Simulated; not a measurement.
This session for a composite energy at a relaxed geometry of C2H3F, SMILES C=CF with the program through its Python package holds a mistake.

`c2h3f.xyz`
```text
6

C    -0.51170    0.05110   -0.42150
C     0.48490   -0.00770    0.37810
F     0.91680   -1.20050    0.76780
H    -0.99240   -0.78400   -0.79200
H    -0.92550    1.05620   -0.77250
H     1.06990    0.82090    0.79380
```

Notebook, run cell by cell (the value of a cell's last expression is shown):

```python
import itertools

import dft as az
from ase.data import atomic_numbers, covalent_radii
import numpy as np
```

```python
BASIS_SET = "def2-SVP"
XC = "r2scan"
VDW = "d3bj"
```

```python
c2h3f = az.Crystal.molecule_from_extxyz("c2h3f.xyz")
```

```python
base = (
    c2h3f.calculation()
    .basis(gaussian=BASIS_SET)
    .functional(XC, dispersion=VDW)
)
symbols = [site.symbol for site in c2h3f.cartesian_sites]
start = np.array([site.position_ang for site in c2h3f.cartesian_sites], dtype=float)
report = base.relax(force_tolerance=0.01, max_steps=30).run().report
end = np.array(report["positions_ang"])
radius = [covalent_radii[atomic_numbers[s]] for s in symbols]
span = lambda where, i, j: np.linalg.norm(where[i] - where[j])
bonded = [(i, j) for i, j in itertools.combinations(range(len(symbols)), 2) if min(span(start, i, j), span(end, i, j)) < 1.2 * (radius[i] + radius[j])]
print("pair        before    after (A)")
for i, j in bonded:
    print(f"{symbols[i]}{i}-{symbols[j]}{j}".ljust(10), f"{span(start, i, j):8.4f} {span(end, i, j):8.4f}")
for first, second in list(itertools.combinations(bonded, 2)):
    shared = set(first) & set(second)
    if shared and symbols[(j := shared.pop())] != "H":
        i, k = sorted((set(first) | set(second)) - {j})
        u, v = end[i] - end[j], end[k] - end[j]
        angle = np.degrees(np.arccos(np.clip(u @ v / np.linalg.norm(u) / np.linalg.norm(v), -1, 1)))
        print(f"final angle {symbols[i]}{i}-{symbols[j]}{j}-{symbols[k]}{k}: {angle:.2f} deg")
```

    DeckWarning: the engine holds no damping parameters fitted to this dispersion correction and functional, so the run takes those fitted to r2scan beside the three-body term, which d3bj leaves out (hamiltonian.dispersion, under Limitations)
    pair        before    after (A)
    C0-C1        1.2791   1.3294
    C0-H3        1.0323   1.0927
    C0-H4        1.1422   1.0910
    C1-F2        1.3271   1.3370
    C1-H5        1.0962   1.0961
    final angle C1-C0-H3: 121.07 deg
    final angle C1-C0-H4: 119.45 deg
    final angle C0-C1-F2: 122.51 deg
    final angle C0-C1-H5: 125.41 deg
    final angle H3-C0-H4: 119.48 deg
    final angle F2-C1-H5: 112.08 deg

```python
minimum = az.Crystal.molecule()
for symbol, place in zip(symbols, end):
    minimum = minimum.atom(symbol, place.tolist())
at_minimum = minimum
level = lambda method, basis: at_minimum.basis(gaussian=basis).correlation(method).run().report
small, large, cluster = level("mp2", "cc-pVDZ"), level("mp2", "cc-pVTZ"), level("ccsd_t", "cc-pVDZ")
corr = lambda each: (each["free_energy_ev"] - each["reference_energy_ev"]) / 27.211386246
mp2_limit = (27 * corr(large) - 8 * corr(small)) / 19
pieces = {"HF / cc-pVTZ": large["reference_energy_ev"] / 27.211386246, "MP2 correlation, DZ-TZ limit": mp2_limit, "CCSD(T) - MP2 / cc-pVDZ": corr(cluster) - corr(small)}
for name, value in pieces.items():
    print(f"{name:32s} {value:14.6f} Ha")
print(f"{'sum':32s} {sum(pieces.values()):14.6f} Ha")
print("T1 diagnostic", round(cluster["correlation"]["coupled_cluster"]["t1_diagnostic"], 4))
```

    Traceback (most recent call last):
      File "<cell 5>", line 6, in <module>
        small, large, cluster = level("mp2", "cc-pVDZ"), level("mp2", "cc-pVTZ"), level("ccsd_t", "cc-pVDZ")
                                ~~~~~^^^^^^^^^^^^^^^^^^
      File "<cell 5>", line 5, in <lambda>
        level = lambda method, basis: at_minimum.basis(gaussian=basis).correlation(method).run().report
                                      ^^^^^^^^^^^^^^^^
    AttributeError: 'Crystal' object has no attribute 'basis'

Why does it end like this?

The fault: settings are called on the crystal, without .calculation(). The cap on steps that the faulty run carried goes too. Mended:

```diff
--- before
+++ after
@@
 start = np.array([site.position_ang for site in c2h3f.cartesian_sites], dtype=float)
-report = base.relax(force_tolerance=0.01, max_steps=30).run().report
+report = base.relax(force_tolerance=0.01).run().report
 end = np.array(report["positions_ang"])
@@
     minimum = minimum.atom(symbol, place.tolist())
-at_minimum = minimum
+at_minimum = minimum.calculation()
 level = lambda method, basis: at_minimum.basis(gaussian=basis).correlation(method).run().report
```

The cells in order, each with its output:

(earlier cells as before)

**Cell 4**
```python
base = (
    c2h3f.calculation()
    .basis(gaussian=BASIS_SET)
    .functional(XC, dispersion=VDW)
)
symbols = [site.symbol for site in c2h3f.cartesian_sites]
start = np.array([site.position_ang for site in c2h3f.cartesian_sites], dtype=float)
report = base.relax(force_tolerance=0.01).run().report
end = np.array(report["positions_ang"])
radius = [covalent_radii[atomic_numbers[s]] for s in symbols]
span = lambda where, i, j: np.linalg.norm(where[i] - where[j])
bonded = [(i, j) for i, j in itertools.combinations(range(len(symbols)), 2) if min(span(start, i, j), span(end, i, j)) < 1.2 * (radius[i] + radius[j])]
print("pair        before    after (A)")
for i, j in bonded:
    print(f"{symbols[i]}{i}-{symbols[j]}{j}".ljust(10), f"{span(start, i, j):8.4f} {span(end, i, j):8.4f}")
for first, second in list(itertools.combinations(bonded, 2)):
    shared = set(first) & set(second)
    if shared and symbols[(j := shared.pop())] != "H":
        i, k = sorted((set(first) | set(second)) - {j})
        u, v = end[i] - end[j], end[k] - end[j]
        angle = np.degrees(np.arccos(np.clip(u @ v / np.linalg.norm(u) / np.linalg.norm(v), -1, 1)))
        print(f"final angle {symbols[i]}{i}-{symbols[j]}{j}-{symbols[k]}{k}: {angle:.2f} deg")
```
Output:
```text
DeckWarning: the engine holds no damping parameters fitted to this dispersion correction and functional, so the run takes those fitted to r2scan beside the three-body term, which d3bj leaves out (hamiltonian.dispersion, under Limitations)
pair        before    after (A)
C0-C1        1.2791   1.3294
C0-H3        1.0323   1.0927
C0-H4        1.1422   1.0910
C1-F2        1.3271   1.3370
C1-H5        1.0962   1.0961
final angle C1-C0-H3: 121.07 deg
final angle C1-C0-H4: 119.45 deg
final angle C0-C1-F2: 122.51 deg
final angle C0-C1-H5: 125.41 deg
final angle H3-C0-H4: 119.48 deg
final angle F2-C1-H5: 112.08 deg
```

**Cell 5**
```python
minimum = az.Crystal.molecule()
for symbol, place in zip(symbols, end):
    minimum = minimum.atom(symbol, place.tolist())
at_minimum = minimum.calculation()
level = lambda method, basis: at_minimum.basis(gaussian=basis).correlation(method).run().report
small, large, cluster = level("mp2", "cc-pVDZ"), level("mp2", "cc-pVTZ"), level("ccsd_t", "cc-pVDZ")
corr = lambda each: (each["free_energy_ev"] - each["reference_energy_ev"]) / 27.211386246
mp2_limit = (27 * corr(large) - 8 * corr(small)) / 19
pieces = {"HF / cc-pVTZ": large["reference_energy_ev"] / 27.211386246, "MP2 correlation, DZ-TZ limit": mp2_limit, "CCSD(T) - MP2 / cc-pVDZ": corr(cluster) - corr(small)}
for name, value in pieces.items():
    print(f"{name:32s} {value:14.6f} Ha")
print(f"{'sum':32s} {sum(pieces.values()):14.6f} Ha")
print("T1 diagnostic", round(cluster["correlation"]["coupled_cluster"]["t1_diagnostic"], 4))
```
Output:
```text
HF / cc-pVTZ                        -176.952606 Ha
MP2 correlation, DZ-TZ limit          -0.627821 Ha
CCSD(T) - MP2 / cc-pVDZ               -0.040057 Ha
sum                                 -177.620484 Ha
T1 diagnostic 0.012
```

Reading the output:
- Total energies depend on the basis set; only differences at equal settings carry meaning.
- Warnings are shown shortened and without file and line.
- The sum leaves out core correlation, relativity, the Hartree-Fock basis error and zero-point energy; a DZ-TZ extrapolation is rough.
- Inner cores stay frozen, so this is valence correlation.
- A dispersion term here runs with damping parameters fitted for another variant or functional.
- Finished in 18 s on 1 thread of Arm Neoverse V1, with other jobs on the host, peak memory 0.25 GiB.
